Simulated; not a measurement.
**Nudged elastic band run: C2H5O, charge -1**

input.yaml

```yaml
crystal:
  periodic: [false, false, false]
  atoms:
    - { symbol: C, position_ang: [-0.312653, 0.739137, -0.337354] }
    - { symbol: C, position_ang: [0.0663, -0.742853, -0.317144] }
    - { symbol: O, position_ang: [0.755021, -0.919487, 1.088871] }
    - { symbol: H, position_ang: [-0.966999, 0.932625, -1.208644] }
    - { symbol: H, position_ang: [0.579111, 1.383821, -0.460723] }
    - { symbol: H, position_ang: [-0.846767, 1.155205, 0.563845] }
    - { symbol: H, position_ang: [-0.90278, -1.291813, -0.157512] }
    - { symbol: H, position_ang: [1.628776, -1.256635, 0.828662] }
total_charge: -1
magnetization:
  spin_polarized: true
basis:
  gaussian: { orbitals: "6-31G" }
hamiltonian:
  xc: r2scanh
  dispersion: d4
neb:
  order_check: false
  images: 7
  f_tol: 0.05
  max_iterations: 60
  optimiser: fire
  climbing: immediate
  final_atoms:
    - { symbol: C, position_ang: [-0.34647694, 1.01386813, 0.02579174] }
    - { symbol: C, position_ang: [-0.31815486, -0.34843683, -0.36749702] }
    - { symbol: O, position_ang: [0.90079666, -1.4133621, 0.30426187] }
    - { symbol: H, position_ang: [-0.07161107, -0.53368154, -1.42038955] }
    - { symbol: H, position_ang: [0.41779575, 1.69384049, -0.36250732] }
    - { symbol: H, position_ang: [-0.72910568, 1.27263458, 1.01738972] }
    - { symbol: H, position_ang: [-1.18268588, -0.95212578, -0.06412552] }
    - { symbol: H, position_ang: [1.32945102, -0.73273696, 0.86707706] }
  initial_path:
    images:
      - { positions_ang: [[-0.312653, 0.739137, -0.337354], [0.0663, -0.742853, -0.317144], [0.755021, -0.919487, 1.088871], [-0.966999, 0.932625, -1.208644], [0.579111, 1.383821, -0.460723], [-0.846767, 1.155205, 0.563845], [-0.90278, -1.291813, -0.157512], [1.628776, -1.256635, 0.828662]] }
      - { positions_ang: [[-0.32328316, 0.77203311, -0.29536177], [0.01894651, -0.71814922, -0.32752278], [0.73887355, -0.96415784, 1.03269094], [-0.84795471, 0.75249512, -1.24723427], [0.58212507, 1.39302193, -0.41880348], [-0.82967048, 1.16625266, 0.62481533], [-0.95747353, -1.24978748, -0.14820163], [1.61844575, -1.15170828, 0.77961866]] }
      - { positions_ang: [[-0.33391331, 0.80492922, -0.25336953], [-0.02840697, -0.69344544, -0.33790157], [0.7227261, -1.00882868, 0.97651089], [-0.72891043, 0.57236525, -1.28582454], [0.58513914, 1.40222286, -0.37688396], [-0.81257397, 1.17730031, 0.68578566], [-1.01216706, -1.20776196, -0.13889126], [1.6081155, -1.04678156, 0.73057532]] }
      - { positions_ang: [[-0.34454347, 0.83782533, -0.2113773], [-0.07576046, -0.66874165, -0.34828035], [0.70657864, -1.05349952, 0.92033083], [-0.60986614, 0.39223537, -1.32441482], [0.58815321, 1.41142379, -0.33496444], [-0.79547745, 1.18834797, 0.74675599], [-1.06686059, -1.16573643, -0.12958089], [1.59778525, -0.94185485, 0.68153197]] }
      - { positions_ang: [[-0.35517363, 0.87072144, -0.16938506], [-0.12311395, -0.64403787, -0.35865914], [0.69043119, -1.09817036, 0.86415078], [-0.49082185, 0.21210549, -1.36300509], [0.59116728, 1.42062472, -0.29304492], [-0.77838093, 1.19939563, 0.80772632], [-1.12155412, -1.12371091, -0.12027052], [1.587455, -0.83692813, 0.63248863]] }
      - { positions_ang: [[-0.35299946, 0.90650811, -0.12059086], [-0.17187418, -0.57013761, -0.36086861], [0.74302256, -1.1769683, 0.72417855], [-0.38601916, 0.02565873, -1.3773512], [0.5478244, 1.48892866, -0.31041052], [-0.76606212, 1.21770537, 0.86014217], [-1.13683706, -1.08081463, -0.10623427], [1.522954, -0.81088034, 0.69113574]] }
      - { positions_ang: [[-0.35082528, 0.94229479, -0.07179666], [-0.2206344, -0.49623735, -0.36307808], [0.79561393, -1.25576623, 0.58420632], [-0.28121646, -0.16078802, -1.39169732], [0.50448152, 1.55723261, -0.32777612], [-0.7537433, 1.2360151, 0.91255802], [-1.15212, -1.03791835, -0.09219802], [1.45845301, -0.78483254, 0.74978285]] }
      - { positions_ang: [[-0.34865111, 0.97808146, -0.02300246], [-0.26939463, -0.42233709, -0.36528755], [0.84820529, -1.33456416, 0.4442341], [-0.17641376, -0.34723478, -1.40604343], [0.46113863, 1.62553655, -0.34514172], [-0.74142449, 1.25432484, 0.96497387], [-1.16740294, -0.99502206, -0.07816177], [1.39395201, -0.75878475, 0.80842996]] }
      - { positions_ang: [[-0.34647694, 1.01386813, 0.02579174], [-0.31815486, -0.34843683, -0.36749702], [0.90079666, -1.4133621, 0.30426187], [-0.07161107, -0.53368154, -1.42038955], [0.41779575, 1.69384049, -0.36250732], [-0.72910568, 1.27263458, 1.01738972], [-1.18268588, -0.95212578, -0.06412552], [1.32945102, -0.73273696, 0.86707706]] }
```

Command:

```bash
$ dft run input.yaml --threads 1 --pin off --max-ram 2048MiB --backend cpu --events-out ev --progress --plain --runs-dir out
```

Output, in part (warnings, iteration lines, the closing report on the highest movable image, with atoms numbered from 0):

```
NEB end point (image 0): max|allowed force component| = 1.173e-2 eV/Å (the criterion of neb.relax_end_points is 1.000e-2)
NEB end point (image 8): max|allowed force component| = 1.820e-2 eV/Å (the criterion of neb.relax_end_points is 1.000e-2)
NEB iter   1: max|band force component| = 9.865e0 eV/Å  barrier→ = 2.1026 eV  barrier← = 2.8034 eV  CI = image 4  Δτ_max = 0.1789 Å  (238 SCF iters)
NEB iter   2: max|band force component| = 4.490e0 eV/Å  barrier→ = 1.9965 eV  barrier← = 2.6973 eV  CI = image 4  Δτ_max = 0.0186 Å  (216 SCF iters)
NEB iter   3: max|band force component| = 4.065e0 eV/Å  barrier→ = 1.9859 eV  barrier← = 2.6868 eV  CI = image 4  Δτ_max = 0.0359 Å  (210 SCF iters)
NEB iter   4: max|band force component| = 3.015e0 eV/Å  barrier→ = 1.9674 eV  barrier← = 2.6683 eV  CI = image 4  Δτ_max = 0.0494 Å  (211 SCF iters)
NEB iter   5: max|band force component| = 1.428e0 eV/Å  barrier→ = 1.9447 eV  barrier← = 2.6455 eV  CI = image 4  Δτ_max = 0.0061 Å  (214 SCF iters)
NEB iter   6: max|band force component| = 9.991e-1 eV/Å  barrier→ = 1.9396 eV  barrier← = 2.6405 eV  CI = image 4  Δτ_max = 0.0098 Å  (185 SCF iters)
NEB iter   7: max|band force component| = 8.734e-1 eV/Å  barrier→ = 1.9301 eV  barrier← = 2.6310 eV  CI = image 4  Δτ_max = 0.0108 Å  (205 SCF iters)
NEB iter   8: max|band force component| = 8.767e-1 eV/Å  barrier→ = 1.9173 eV  barrier← = 2.6181 eV  CI = image 4  Δτ_max = 0.0134 Å  (206 SCF iters)
NEB iter   9: max|band force component| = 1.103e0 eV/Å  barrier→ = 1.9027 eV  barrier← = 2.6035 eV  CI = image 4  Δτ_max = 0.0162 Å  (204 SCF iters)
NEB iter  10: max|band force component| = 8.616e-1 eV/Å  barrier→ = 1.8878 eV  barrier← = 2.5887 eV  CI = image 4  Δτ_max = 0.0189 Å  (206 SCF iters)
NEB iter  11: max|band force component| = 5.049e-1 eV/Å  barrier→ = 1.8734 eV  barrier← = 2.5742 eV  CI = image 4  Δτ_max = 0.0230 Å  (211 SCF iters)
NEB iter  12: max|band force component| = 5.877e-1 eV/Å  barrier→ = 1.8581 eV  barrier← = 2.5589 eV  CI = image 4  Δτ_max = 0.0035 Å  (216 SCF iters)
NEB iter  13: max|band force component| = 4.351e-1 eV/Å  barrier→ = 1.8563 eV  barrier← = 2.5571 eV  CI = image 4  Δτ_max = 0.0055 Å  (174 SCF iters)
NEB iter  14: max|band force component| = 3.779e-1 eV/Å  barrier→ = 1.8529 eV  barrier← = 2.5537 eV  CI = image 4  Δτ_max = 0.0058 Å  (179 SCF iters)
NEB iter  15: max|band force component| = 4.666e-1 eV/Å  barrier→ = 1.8482 eV  barrier← = 2.5490 eV  CI = image 4  Δτ_max = 0.0071 Å  (179 SCF iters)
NEB iter  16: max|band force component| = 5.076e-1 eV/Å  barrier→ = 1.8425 eV  barrier← = 2.5434 eV  CI = image 4  Δτ_max = 0.0086 Å  (181 SCF iters)
NEB iter  17: max|band force component| = 2.906e-1 eV/Å  barrier→ = 1.8363 eV  barrier← = 2.5372 eV  CI = image 4  Δτ_max = 0.0101 Å  (183 SCF iters)
NEB iter  18: max|band force component| = 3.321e-1 eV/Å  barrier→ = 1.8297 eV  barrier← = 2.5305 eV  CI = image 4  Δτ_max = 0.0125 Å  (190 SCF iters)
NEB iter  19: max|band force component| = 4.433e-1 eV/Å  barrier→ = 1.8221 eV  barrier← = 2.5229 eV  CI = image 4  Δτ_max = 0.0150 Å  (185 SCF iters)
NEB iter  20: max|band force component| = 3.058e-1 eV/Å  barrier→ = 1.8140 eV  barrier← = 2.5149 eV  CI = image 4  Δτ_max = 0.0191 Å  (205 SCF iters)
NEB iter  21: max|band force component| = 4.137e-1 eV/Å  barrier→ = 1.8062 eV  barrier← = 2.5070 eV  CI = image 4  Δτ_max = 0.0208 Å  (215 SCF iters)
NEB iter  22: max|band force component| = 3.424e-1 eV/Å  barrier→ = 1.7999 eV  barrier← = 2.5007 eV  CI = image 4  Δτ_max = 0.0249 Å  (214 SCF iters)
NEB iter  23: max|band force component| = 3.141e-1 eV/Å  barrier→ = 1.7962 eV  barrier← = 2.4970 eV  CI = image 4  Δτ_max = 0.0049 Å  (215 SCF iters)
NEB iter  24: max|band force component| = 2.706e-1 eV/Å  barrier→ = 1.7960 eV  barrier← = 2.4969 eV  CI = image 4  Δτ_max = 0.0039 Å  (175 SCF iters)
NEB iter  25: max|band force component| = 2.481e-1 eV/Å  barrier→ = 1.7959 eV  barrier← = 2.4968 eV  CI = image 4  Δτ_max = 0.0072 Å  (164 SCF iters)
NEB iter  26: max|band force component| = 2.043e-1 eV/Å  barrier→ = 1.7957 eV  barrier← = 2.4965 eV  CI = image 4  Δτ_max = 0.0099 Å  (175 SCF iters)
NEB iter  27: max|band force component| = 1.453e-1 eV/Å  barrier→ = 1.7954 eV  barrier← = 2.4962 eV  CI = image 4  Δτ_max = 0.0118 Å  (172 SCF iters)
NEB iter  28: max|band force component| = 1.074e-1 eV/Å  barrier→ = 1.7950 eV  barrier← = 2.4958 eV  CI = image 4  Δτ_max = 0.0126 Å  (178 SCF iters)
NEB iter  29: max|band force component| = 9.370e-2 eV/Å  barrier→ = 1.7945 eV  barrier← = 2.4954 eV  CI = image 4  Δτ_max = 0.0120 Å  (186 SCF iters)
NEB iter  30: max|band force component| = 7.447e-2 eV/Å  barrier→ = 1.7941 eV  barrier← = 2.4950 eV  CI = image 4  Δτ_max = 0.0011 Å  (186 SCF iters)
NEB iter  31: max|band force component| = 7.112e-2 eV/Å  barrier→ = 1.7941 eV  barrier← = 2.4949 eV  CI = image 4  Δτ_max = 0.0021 Å  (152 SCF iters)
NEB iter  32: max|band force component| = 6.665e-2 eV/Å  barrier→ = 1.7940 eV  barrier← = 2.4949 eV  CI = image 4  Δτ_max = 0.0031 Å  (160 SCF iters)
NEB iter  33: max|band force component| = 6.225e-2 eV/Å  barrier→ = 1.7939 eV  barrier← = 2.4948 eV  CI = image 4  Δτ_max = 0.0040 Å  (160 SCF iters)
NEB iter  34: max|band force component| = 5.532e-2 eV/Å  barrier→ = 1.7938 eV  barrier← = 2.4946 eV  CI = image 4  Δτ_max = 0.0048 Å  (168 SCF iters)
NEB iter  35: max|band force component| = 5.481e-2 eV/Å  barrier→ = 1.7936 eV  barrier← = 2.4945 eV  CI = image 4  Δτ_max = 0.0057 Å  (160 SCF iters)
NEB iter  36: max|band force component| = 5.402e-2 eV/Å  barrier→ = 1.7935 eV  barrier← = 2.4943 eV  CI = image 4  Δτ_max = 0.0007 Å  (171 SCF iters)
NEB iter  37: max|band force component| = 5.057e-2 eV/Å  barrier→ = 1.7935 eV  barrier← = 2.4943 eV  CI = image 4  Δτ_max = 0.0015 Å  (154 SCF iters)
NEB iter  38: max|band force component| = 4.734e-2 eV/Å  barrier→ = 1.7935 eV  barrier← = 2.4943 eV  CI = image 4  Δτ_max = 0.0000 Å  (346 SCF iters)
Total energy: -4193.71987068 eV, -154.1163626421 hartree
Atom 0 at    -0.342559     0.871791    -0.127047 Å, force     0.000262     0.004031     0.003131 eV/Å
Atom 1 at    -0.141630    -0.604572    -0.284374 Å, force     0.002747     0.006888    -0.001290 eV/Å
Atom 2 at     0.755687    -1.327672     0.794738 Å, force    -0.001587    -0.007198    -0.003781 eV/Å
Atom 3 at    -0.461631     0.235750    -1.290328 Å, force    -0.001245    -0.008498     0.000165 eV/Å
Atom 4 at     0.535704     1.477126    -0.404781 Å, force    -0.013601     0.017209    -0.013114 eV/Å
Atom 5 at    -0.854547     1.336095     0.756983 Å, force     0.002502     0.003315     0.004001 eV/Å
Atom 6 at    -1.092045    -1.138586    -0.138790 Å, force     0.006231     0.001747    -0.002290 eV/Å
Atom 7 at     1.601030    -0.849932     0.693601 Å, force     0.004690    -0.017496     0.013178 eV/Å
Dipole moment:     0.270529     0.102158     0.118235 e Å
```

It converged. Another band between the same ends (7 images) ends at a top of the same energy, where a vibrational analysis finds 1 clearly imaginary mode. The orbitals stay closed-shell, which can raise the energy where a bond breaks towards radicals; this wasn't checked here. Limits of this set-up: no polarisation functions, an anion without diffuse functions, the dipole of an ion depends on the origin.

Final band (atoms are numbered from 1 in the order of the input):

```tsv
image	path coordinate (Å)	energy (eV)	C1–H4 (Å)	C2–H4 (Å)
0	0.00	0.00	1.11	2.16
1	0.36	0.04	1.10	2.12
2	0.71	0.38	1.10	1.90
3	1.07	1.21	1.15	1.62
4	1.42	1.79	1.33	1.35
5	1.79	1.04	1.62	1.16
6	2.16	-0.13	1.88	1.10
7	2.52	-0.66	2.08	1.10
8	2.87	-0.70	2.14	1.10
```

Time of the run: 13 min on 1 thread of Arm Neoverse V1 (shared host), peak memory 0.14 GiB.
